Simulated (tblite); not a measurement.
# C3H4F2 (1,1-difluoroprop-1-ene) at IPEA1-xTB

Aim: the energy change on altering one bond length of C3H4F2 (1,1-difluoroprop-1-ene) at IPEA1-xTB, from 2 runs. 

Program for the calculation: tblite 0.8.0.

15 further runs of the same task are left out: 15 set aside as unsound or not needed.

**1. The system as given**

C3H4F2: 9 atoms, total charge 0, spin state singlet. SMILES: `CC=C(F)F`. The shape is that of a GFN2-xTB optimisation.

Bond lengths: C1–C2 1.496 Å, C2–C3 1.317 Å, C3–F4 1.332 Å, C3–F5 1.331 Å, C1–H6 1.089 Å, C1–H7 1.089 Å, C1–H8 1.085 Å, C2–H9 1.077 Å. Some angles: C1–C2–C3 123.2°, C2–C3–F4 125.3°, C2–C3–F5 125.2°, F4–C3–F5 109.5°, C1–C2–H9 119.4°, C3–C2–H9 117.4°, C2–C1–H6 110.6°, C2–C1–H7 110.6°, C2–C1–H8 110.3°, H6–C1–H7 107.5°.

**2. Energy and forces at IPEA1-xTB**

Input file job.py:

```python
import json
import numpy as np
from tblite.interface import Calculator

symbols = ["C", "C", "C", "F", "F", "H", "H", "H", "H"]
numbers = np.array([6, 6, 6, 9, 9, 1, 1, 1, 1])
positions = np.array([
    [-0.887590, -0.762120, -0.013680],
    [0.146810, 0.176670, 0.522950],
    [0.994640, 0.829310, -0.244780],
    [1.049280, 0.748420, -1.572800],
    [1.929130, 1.671530, 0.188470],
    [-1.551410, -0.246090, -0.705630],
    [-0.417890, -1.579690, -0.558040],
    [-1.478210, -1.174870, 0.797230],
    [0.215240, 0.336840, 1.586270],
]) / 0.529177210903

calculator = Calculator("IPEA1-xTB", numbers, positions, charge=0, uhf=0)
calculator.set("verbosity", 0)
calculator.set("accuracy", 0.1)
calculator.add("spin-polarization", 1.0)
res = calculator.singlepoint()

print(f"Total energy: {res.get('energy') * 627.5095:.8f} kcal/mol")
eps = np.atleast_2d(res.get("orbital-energies")) * 27.211386
occ = np.atleast_2d(res.get("orbital-occupations"))
filled = occ.sum(axis=0) if eps.shape[0] == 1 else occ[0]
homo = np.nonzero(filled > 0.5)[0].max()
print("  MO   occupation   energy/eV")
for i in range(max(0, homo - 4), min(eps.shape[1], homo + 5)):
    print(f"{i + 1:4d} {filled[i]:10.4f} {eps[0, i]:12.4f}")
mu = res.get("dipole") * 2.541746
print(f"dipole: {np.linalg.norm(mu):.4f} D, components " + " ".join(f"{c:.4f}" for c in mu))
q = res.get("charges")
g = res.get("gradient")
print("atom     charge      dE/dx        dE/dy        dE/dz   (Eh/bohr)")
for i, s in enumerate(symbols):
    print(f"{s:<2}{i + 1:<3} {q[i]:9.4f} {g[i, 0]:12.7f} {g[i, 1]:12.7f} {g[i, 2]:12.7f}")
print(f"gradient norm {np.linalg.norm(g):.6f} Eh/bohr")
out = {k: np.asarray(res.get(k)).tolist() for k in ("energy", "gradient", "charges", "dipole", "orbital-energies", "orbital-occupations")}
out.update(symbols=symbols, positions=(positions * 0.529177210903).tolist())
json.dump(out, open("results.json", "w"))
```

On the command line:

```sh
$ python job.py
```

Standard output:

```text
Total energy: -12716.97714690 kcal/mol
  MO   occupation   energy/eV
  11     1.0000     -15.1978
  12     1.0000     -15.1126
  13     1.0000     -14.5706
  14     1.0000     -14.1239
  15     1.0000     -11.6891
  16     0.0000      -6.3628
  17     0.0000      -5.3113
  18     0.0000      -5.2621
  19     0.0000       2.2088
dipole: 2.9745 D, components -2.0083 -1.5766 1.5261
atom     charge      dE/dx        dE/dy        dE/dz   (Eh/bohr)
C 1     -0.0551   -0.0046066   -0.0040428    0.0010955
C 2     -0.0306   -0.0031393   -0.0023266    0.0031266
C 3      0.2115   -0.0057376   -0.0044969    0.0040958
F 4     -0.1515    0.0037167    0.0028678   -0.0029886
F 5     -0.1546    0.0027936    0.0022046   -0.0017947
H 6      0.0395    0.0032219   -0.0014475    0.0022308
H 7      0.0397   -0.0012484    0.0038000    0.0017444
H 8      0.0373    0.0037853    0.0027424   -0.0039670
H 9      0.0639    0.0012144    0.0006990   -0.0035429
gradient norm 0.016407 Eh/bohr
```

Wall time 0.42 s (1 thread of Intel Xeon at 2.50GHz (Skylake/Cascade Lake), shared host).

**3. The distorted shape, same level**

Input file script.py:

```python
import json
import numpy as np
from ase import Atom, Atoms
from tblite.ase import TBLite
from ase.units import Debye

system = Atoms([
    Atom("C", (-1.167944, -1.014792, -0.143658)),
    Atom("C", (-0.133544, -0.076002, 0.392972)),
    Atom("C", (0.714286, 0.576638, -0.374758)),
    Atom("F", (0.768926, 0.495748, -1.702778)),
    Atom("F", (1.929130, 1.671530, 0.188470)),
    Atom("H", (-1.831764, -0.498762, -0.835608)),
    Atom("H", (-0.698244, -1.832362, -0.688018)),
    Atom("H", (-1.758564, -1.427542, 0.667252)),
    Atom("H", (-0.065114, 0.084168, 1.456292)),
])
start = system.get_positions()

system.calc = TBLite(method="IPEA1-xTB", charge=0, accuracy=0.1, spin_polarization=1.0)
print(f"Energy: {system.get_potential_energy():.6f} eV")
print(f"Dipole: {np.linalg.norm(system.get_dipole_moment()) / Debye:.4f} D")
for a, q in zip(system, system.get_charges()):
    print(f"{a.symbol}{a.index + 1} {q:+.4f}")
print("Forces (eV/angstrom):")
for a, F in zip(system, system.get_forces()):
    print(f"{a.symbol:<2} {F[0]:11.6f} {F[1]:11.6f} {F[2]:11.6f}")
json.dump(dict(energy=system.get_potential_energy(), forces=system.get_forces().tolist(), dipole=system.get_dipole_moment().tolist(), charges=system.get_charges().tolist(),
               symbols=system.get_chemical_symbols(), start=start.tolist(), final=system.positions.tolist()), open("results.json", "w"))
```

On the command line:

```sh
$ python script.py
```

Standard output:

```text
------------------------------------------------------------
  cycle        total energy    energy error   density error
------------------------------------------------------------
      1     -19.97826537456  -2.0180320E+01   3.5188037E-01
      2     -19.95690734629   2.1358028E-02   2.3789596E-01
      3     -19.81939047692   1.3751687E-01   2.2609000E-01
      4     -20.18977432545  -3.7038385E-01   3.6021579E-02
      5     -20.20100248257  -1.1228157E-02   9.3406003E-03
      6     -20.20149189798  -4.8941541E-04   2.9778993E-03
      7     -20.20153519409  -4.3296111E-05   6.5328658E-04
      8     -20.20153660522  -1.4111302E-06   3.4458127E-04
      9     -20.20153720158  -5.9635823E-07   8.3846361E-05
     10     -20.20153723413  -3.2554354E-08   9.0286017E-06
     11     -20.20153723439  -2.6029667E-10   1.9988965E-06
------------------------------------------------------------

 total:                                   0.019 sec
Energy: -549.711828 eV
Dipole: 5.1590 D
C1 -0.0433
C2 +0.0041
C3 +0.2009
F4 -0.1050
F5 -0.2910
H6 +0.0530
H7 +0.0532
H8 +0.0512
H9 +0.0768
Forces (eV/angstrom):
C     0.220142    0.171409   -0.294974
C     1.403175    1.215146    0.182745
C     2.509003    2.111598   -0.381369
F     0.526817    0.669135    2.249120
F    -4.450249   -4.006263   -2.020962
H    -0.103063    0.086878   -0.084489
H     0.085079   -0.130294   -0.064144
H    -0.086543   -0.046197    0.229956
H    -0.104361   -0.071411    0.184118
```

Wall time 0.52 s (1 thread of Intel Xeon at 2.50GHz (Skylake/Cascade Lake), shared host).

**4. Results**

At IPEA1-xTB:

```
                                                         quantity         value
                                        first shape: total energy  -20.26579 Eh
                                       first shape: dipole moment        2.97 D
                                         first shape: HOMO energy     -11.69 eV
                                         first shape: LUMO energy      -6.36 eV
                                       first shape: HOMO–LUMO gap       5.33 eV
                            first shape: largest force on an atom    0.430 eV/Å
                                    distorted shape: total energy  -20.20154 Eh
                                   distorted shape: dipole moment        5.16 D
                        distorted shape: largest force on an atom    6.320 eV/Å
energy change with the C3–F5 bond stretched from 1.331 to 1.730 Å      1.748 eV
```

**Reading.** With the C3–F5 bond stretched from 1.331 to 1.730 Å the energy rises by 1.75 eV (40 kcal/mol). The first shape isn't relaxed at this level, so the change isn't measured from a minimum. The largest force (first shape) is 0.43 eV/Å: the shape isn't a stationary point for this species at this level. Mulliken charges (distorted shape) run from -0.29 on F5 to +0.20 on C3.
